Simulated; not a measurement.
FHOSi: structure from calculated spectroscopic constants

These gas-phase data were calculated for one isomer of FHOSi at B3LYP-D3(BJ)/6-311G** (harmonic, unscaled wavenumbers; equilibrium rotational constants with average atomic masses):

```
rotational constants            : 26.27, 8.788, 6.585 GHz
all wavenumbers above 1500 cm⁻¹ : 3813
dipole moment                   : 0.81 D (PBE0/def2-TZVPD)
```

Candidates:

(1) `O[Si]F`, a singlet
(2) `O=[SiH]F`, a singlet

**Question.** Which candidate do the data belong to?

**Answer.** Candidate (1). The band at 3813 cm⁻¹ lies where the O–H stretch is expected; (2) has no mode between 3300 and 4000 cm⁻¹.

The same quantities for all candidates:

|  | rotational constants (GHz) | wavenumbers above 1500 cm⁻¹ | dipole (D) | E above the lowest, B3LYP-D3(BJ)/6-311G** (kcal/mol) |
| --- | --- | --- | --- | --- |
| (1) | 26.27, 8.788, 6.585 | 3813 | 0.81 | 0.0 |
| (2) | 45.56, 7.51, 6.447 | 2318 | 3.32 | 15.7 |

Harmonic stretches to hydrogen usually lie a few per cent above observed fundamentals. Each candidate is one conformer. Programs: an electronic-structure code.

Cost: 6 timed runs behind this (inputs of 4 atoms) took 7.2 to 48 s of wall time each (median 20 s), on one thread of AMD EPYC (Zen 3). Launch command: `dft run input.yaml --threads 1 --pin off --max-ram 2610MiB --events-out events.jsonl --progress --plain --runs-dir runs`. The hosts were shared, so the times are rough. The program was a development build.
